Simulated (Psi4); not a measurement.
Intended: C$_{4}$H$_{10}$, triplet, at the geometry of the source list (a higher spin typed on purpose: for a closed-shell molecule this is an excited state), SCAN/6-31G (Psi4).

Psi4 was given this input:
```
memory 2 GB

molecule {
0 3
C    -0.03590000    1.36340000   -0.48850000
C     0.02980000    0.12190000    0.39650000
C     1.26030000   -0.71250000    0.05250000
C    -1.23910000   -0.71120000    0.23980000
H     0.85810000    1.97080000   -0.36510000
H    -0.11450000    1.07820000   -1.53570000
H    -0.90090000    1.97170000   -0.23340000
H     0.10820000    0.44330000    1.44170000
H     2.16890000   -0.12850000    0.18190000
H     1.21320000   -1.04820000   -0.98150000
H     1.32210000   -1.58850000    0.69450000
H    -1.20550000   -1.58720000    0.88380000
H    -2.11770000   -0.12630000    0.50310000
H    -1.34700000   -1.04690000   -0.78970000
symmetry d2h
}

set {
  basis 6-31g
  reference uks
}

energy('scan')
print_variables()
```

Output, abridged:

```
Traceback (most recent call last):
  File "psi4", line 375, in <module>
  File "<string>", line 15, in <module>
  File "site-packages/psi4/driver/molutil.py", line 288, in geometry

RuntimeError:
Fatal Error: User specified point group (D2h) is not a subgroup of the highest detected point group (C1). If this is because the symmetry increased, try to start the calculation again from the last geometry, after checking any symmetry-dependent input, such as DOCC.
The most recent 5 function calls were:

psi::PsiException::PsiException(std::__cxx11::basic_string<char, std::char_traits<char>, std::allocator<char> >, char const*, int)
psi::Molecule::update_geometry()

Printing out the relevant lines from the Psithon --> Python processed input file:
    from psi4.driver.wrapper_database import database, db, DB_RGT, DB_RXN
    from psi4.driver.wrapper_autofrag import auto_fragments
    psi4_io = core.IOManager.shared_object()
    core.set_memory_bytes(2000000000)

--> geometry("""
    0 3
    C    -0.03590000    1.36340000   -0.48850000
    C     0.02980000    0.12190000    0.39650000
    C     1.26030000   -0.71250000    0.05250000
    C    -1.23910000   -0.71120000    0.23980000

!----------------------------------------------------------------------------------!
!                                                                                  !
! Fatal Error: User specified point group (D2h) is not a subgroup of the highest   !
!     detected point group (C1). If this is because the symmetry increased, try to !
!     start the calculation again from the last geometry, after checking any       !
!     symmetry-dependent input, such as DOCC.                                      !
! The most recent 5 function calls were:                                           !
! psi::PsiException::PsiException(std::__cxx11::basic_string<char,                 !
!     std::char_traits<char>, std::allocator<char> >, char const*, int)            !
! psi::Molecule::update_geometry()                                                 !
!                                                                                  !
!----------------------------------------------------------------------------------!
```

Q: Find the mistake and give the fix.

A: A point group was forced that the molecule lacks. The program stops before any SCF cycle: `Fatal Error: User specified point group (D2h) is not a subgroup of the highest`. Mend: drop the line.
```diff
-symmetry d2h
 }
```
The mended run converges to -157.97284 Eh.
